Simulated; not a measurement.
C5H6O can be A, `C#CCC(C)=O`, or B, `CC(C)=C=C=O`.

Computed with an electronic-structure code on PBE0-D4/def2-TZVP structures; ΔE is electronic, products minus reactants. CCSD(T)/CBS is the MP2 limit (def2-TZVPP, def2-QZVPP) plus CCSD(T) − MP2 in def2-TZVPP, frozen cores. Functionals use def2-TZVPP. B3LYP here is the variant with VWN-RPA as its local correlation; programs differ in this. One conformer a species, not always the lowest.

**Question.** Which is lower in electronic energy at CCSD(T)/CBS, and by how much? (An estimate is asked.)

**Answer.** Computed: A, by 0.5 kcal/mol.

**Question.** Give E(B) − E(A) in kcal/mol with PBE-D4, B2PLYP, r2SCAN-D4, CCSD(T)/def2-TZVPP, B3LYP, CCSD/def2-TZVPP, B3LYP-D4. (Best estimate.)

**Answer.** Computed: PBE-D4 -10.1, B2PLYP -3.9, r2SCAN-D4 -8.9, CCSD(T)/def2-TZVPP -0.2, B3LYP -6.1, CCSD/def2-TZVPP 2.5, B3LYP-D4 -5.8. The order is the other way round with PBE-D4, B2PLYP, r2SCAN-D4, CCSD(T)/def2-TZVPP, B3LYP, B3LYP-D4.

Largest T1 diagnostic: 0.016.

In def2-TZVPP, CCSD(T) changes the Hartree–Fock value by −5.6 kcal/mol (the triples alone add −2.7 kcal/mol) and MP2 changes it by −6.4 kcal/mol. From PBE to PBE0 (25 % exact exchange), in def2-TZVPP and without D4, E(B) − E(A) moves by +4.2 kcal/mol.

Wall times of runs on species here (12 atoms): PBE-D4/def2-TZVPP single point (2 runs), 1.4 to 3.2 s each; CCSD(T)/def2-TZVPP single point (2 runs), 57 s to 4.5 min each. They ran on 4 threads of Arm Neoverse V1 or Intel Xeon 6975P-C. The hosts were shared, so the times are rough. The program was a development build.
